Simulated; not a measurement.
Input for the program: R-CCSD(T)/aug-cc-pVTZ on CH4 (SMILES C).

Input:
```yaml
crystal:
  periodic: [false, false, false]
  atoms:
    - {symbol: C, position_ang: [-0.03104439, 0.42615089, 0.17979373]}
    - {symbol: H, position_ang: [0.13438928, 0.25247475, -0.88241695]}
    - {symbol: H, position_ang: [0.51385174, 1.31955557, 0.48448781]}
    - {symbol: H, position_ang: [-1.09710096, 0.56818331, 0.35652105]}
    - {symbol: H, position_ang: [0.32406797, -0.43201632, 0.74772377]}
basis:
  gaussian:
    orbitals: aug-cc-pVTZ
magnetization: {spin_polarized: false}
correlation: {method: ccsd_t, electrons: outside_noble_gas}
scf: {lower_state_search: off}
```

The head of its log:

```
WARN dft: RAYON_NUM_THREADS=1 ignored (pool sized by the plan → 1); use --threads N
Functional definition: HF
these checks for a lower state are left out or cut short: stability, starts, cluster_reference, orbital_swaps, neighbouring_geometries, increment
integrals: 0.28 GiB planned
755 factors; integrals over basis functions are off by at most 1.2e-3 eV
mean field: 0.20 GiB planned
mean field evaluation 1: about -1092.8182 eV, gradient 2.5e1 eV
mean field evaluation 2: about -1092.8182 eV, gradient 2.5e1 eV
mean field evaluation 4: about -1094.2541 eV, gradient 1.5e0 eV
mean field evaluation 8: about -1094.2665 eV, gradient 2.2e-4 eV
mean field -1094.26651032 eV, -40.2135525337 hartree, gradient 3.1e-7 eV, S^2 0.000000; 0 other end points of the search recorded, 0 dependent functions left out
1 core orbitals not correlated
reference -1094.26651032 eV, -40.2135525337 hartree; 4, 4 occupied and 133, 133 virtual orbitals, 755 factors
```

Task: Give the final energy of this run.

Result: -40.4409 hartree (reference determinant -40.2136, T1 diagnostic 0.008).
